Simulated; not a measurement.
## Elastic constant C12 of zinc-blende AgI (metastable phase) at several levels of theory

No measured value is used here.

Task: Put these levels in order of the elastic constant C12 that they give for zinc-blende AgI (metastable phase), smallest first: LDA, PBE, PBEsol.

Result: PBE (23.8 GPa), PBEsol (31.9 GPa), LDA (38.8 GPa)

Unless a cell is named, each level is at its own relaxed cell (LDA 31.98, PBE 36.38, PBEsol 33.55 Å³/atom).

Each level is taken at its own relaxed cell. The program's density-functional and Hartree–Fock values are scalar-relativistic unless marked +SOC, with PAW data made under PBE.
